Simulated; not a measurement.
`F[C@H]1O[C@@H]1Cl` at its PBE0-D4/def2-TZVP geometry, where that method's forces vanish. Charge 0, multiplicity 1.

```xyz
7

F    -1.4348    1.1747    0.1777
C    -0.3452    0.4542    0.4910
O    -0.5311   -0.9210    0.5163
C     0.2690   -0.3894   -0.5135
Cl    1.9732   -0.7592   -0.4696
H     0.2106    0.8960    1.3129
H    -0.1416   -0.4551   -1.5149
```

Question: What forces (eV/Å) does ωB97M-V/def2-TZVPP give on these atoms? (An estimate is asked.)

Answer: Computed: 
```
F1  -0.216  0.127 -0.081
C2   0.286  0.102  0.219
O3  -0.103 -0.220  0.141
C4  -0.048  0.050 -0.345
Cl5  0.111 -0.027  0.038
H6  -0.053 -0.048 -0.081
H7   0.024  0.017  0.109
```

Wall time of a run on this molecule: PBE0-D4/def2-TZVP vibrational analysis, 95 s. It ran on 2 threads of Intel Xeon Platinum 8375C. Shared host; development build.
